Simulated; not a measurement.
Born–Oppenheimer molecular dynamics of C₂H₂Li (5 atoms, charge 1, multiplicity 1). It starts from a relaxed structure.

The calculation used RKS r2SCAN-D4/def2-SVP.

- ensemble: NVE (velocity Verlet)
- time step: 0.5 fs
- steps asked: 150
- starting velocities drawn for: 300 K
- seed: 932210

Frames 5 fs apart, positions in Å, forces in eV/Å.

Velocities at 5.0 fs (Å/ps):

```
Li -0.79 3.12 -0.61
C -0.05 -3.58 -0.06
C 1.64 -0.87 1.99
H -4.96 28.88 -9.89
H -8.50 2.60 -8.99
```

```xyz
5
Properties=species:S:1:pos:R:3:forces:R:3 time_fs=5.0 energy_less_start_eV=0.042 T=193
Li -2.448 0.690 -0.862 0.01 -0.03 0.01
C -0.538 0.129 -0.189 0.84 -0.16 0.36
C 0.652 -0.173 0.237 -0.78 -0.40 -0.48
H 0.913 -1.265 0.403 -0.02 0.98 -0.01
H 1.398 0.650 0.333 -0.05 -0.39 0.12
5
Properties=species:S:1:pos:R:3:forces:R:3 time_fs=10.0 energy_less_start_eV=0.037 T=205
Li -2.451 0.705 -0.865 0.08 -0.07 0.04
C -0.531 0.111 -0.186 -0.29 0.23 -0.01
C 0.647 -0.169 0.240 -0.57 0.54 -0.52
H 0.938 -1.195 0.385 0.43 -0.88 0.31
H 1.374 0.646 0.307 0.35 0.18 0.19
5
Properties=species:S:1:pos:R:3:forces:R:3 time_fs=15.0 energy_less_start_eV=0.064 T=136
Li -2.452 0.718 -0.867 0.12 -0.10 0.05
C -0.531 0.096 -0.183 -1.40 0.47 -0.43
C 0.637 -0.159 0.234 2.13 -1.39 0.46
H 1.025 -1.227 0.421 -0.53 1.26 -0.14
H 1.401 0.653 0.320 -0.32 -0.24 0.05
5
Properties=species:S:1:pos:R:3:forces:R:3 time_fs=20.0 energy_less_start_eV=0.067 T=129
Li -2.449 0.727 -0.867 0.05 -0.09 0.03
C -0.550 0.090 -0.187 1.08 0.00 0.37
C 0.655 -0.166 0.232 -1.69 1.23 -0.75
H 1.050 -1.123 0.456 0.44 -1.64 0.35
H 1.386 0.639 0.350 0.13 0.51 0.01
5
Properties=species:S:1:pos:R:3:forces:R:3 time_fs=25.0 energy_less_start_eV=0.090 T=70
Li -2.444 0.733 -0.865 0.04 -0.09 0.02
C -0.554 0.085 -0.185 0.92 -0.02 0.24
C 0.653 -0.163 0.221 0.29 -1.06 0.45
H 1.097 -1.199 0.522 -0.81 1.51 -0.55
H 1.366 0.694 0.377 -0.44 -0.34 -0.17
5
Properties=species:S:1:pos:R:3:forces:R:3 time_fs=30.0 energy_less_start_eV=0.085 T=83
Li -2.438 0.736 -0.863 0.06 -0.10 0.03
C -0.541 0.080 -0.178 -0.40 0.32 -0.26
C 0.650 -0.170 0.215 -0.87 1.48 -0.27
H 1.030 -1.095 0.511 0.92 -2.06 0.54
H 1.280 0.713 0.371 0.28 0.36 -0.04
5
Properties=species:S:1:pos:R:3:forces:R:3 time_fs=35.0 energy_less_start_eV=0.096 T=55
Li -2.429 0.735 -0.860 0.06 -0.09 0.03
C -0.537 0.081 -0.177 -1.37 0.44 -0.57
C 0.642 -0.167 0.211 1.72 -1.57 1.16
H 1.063 -1.198 0.540 -0.44 1.61 -0.56
H 1.232 0.776 0.351 0.03 -0.39 -0.06
5
Properties=species:S:1:pos:R:3:forces:R:3 time_fs=40.0 energy_less_start_eV=0.083 T=90
Li -2.418 0.732 -0.857 -0.06 -0.03 -0.02
C -0.553 0.089 -0.185 1.16 -0.15 0.33
C 0.653 -0.181 0.223 -2.33 1.99 -0.86
H 1.067 -1.103 0.497 1.04 -1.74 0.53
H 1.208 0.777 0.321 0.20 -0.07 0.02
5
Properties=species:S:1:pos:R:3:forces:R:3 time_fs=45.0 energy_less_start_eV=0.068 T=126
Li -2.410 0.728 -0.853 -0.09 0.00 -0.03
C -0.552 0.096 -0.188 0.41 -0.10 0.17
C 0.635 -0.180 0.227 0.58 -1.38 0.24
H 1.190 -1.161 0.499 -0.92 1.46 -0.41
H 1.227 0.761 0.294 0.02 0.02 0.03
5
Properties=species:S:1:pos:R:3:forces:R:3 time_fs=50.0 energy_less_start_eV=0.081 T=94
Li -2.405 0.723 -0.851 -0.09 0.01 -0.03
C -0.543 0.102 -0.188 -0.53 0.18 -0.12
C 0.621 -0.191 0.231 0.23 1.65 -0.31
H 1.190 -1.044 0.454 0.80 -1.74 0.48
H 1.245 0.748 0.273 -0.42 -0.11 -0.02
5
Properties=species:S:1:pos:R:3:forces:R:3 time_fs=55.0 energy_less_start_eV=0.073 T=115
Li -2.403 0.719 -0.850 -0.11 0.04 -0.04
C -0.543 0.110 -0.191 -0.42 0.01 -0.04
C 0.620 -0.190 0.233 1.33 -1.72 0.22
H 1.246 -1.122 0.464 -1.01 1.10 -0.21
H 1.200 0.744 0.252 0.21 0.58 0.07
5
Properties=species:S:1:pos:R:3:forces:R:3 time_fs=60.0 energy_less_start_eV=0.067 T=130
Li -2.405 0.716 -0.850 -0.14 0.06 -0.05
C -0.548 0.117 -0.192 1.27 -0.39 0.53
C 0.634 -0.205 0.236 -1.48 2.13 -0.93
H 1.172 -1.093 0.462 0.70 -1.01 0.38
H 1.167 0.817 0.245 -0.35 -0.80 0.07
```

Of the whole run (75 fs, mean temperature of the second half 145 K): The conserved energy stayed within 0.31 meV per atom of its start (net change 0.16 meV per atom), so the integration is sound. Over the second half the temperature averaged 0.48 of the 300 K drawn at the start: a run that starts near a minimum puts about half its kinetic energy into the potential. A run of 0.075 ps of so small a system gives no equilibrium averages.

Time of the run: 5.5 min on 1 thread of Intel(R) Xeon(R) Platinum 8259CL CPU @ 2.50GHz (Skylake/Cascade Lake) (shared host), peak memory 0.13 GiB.
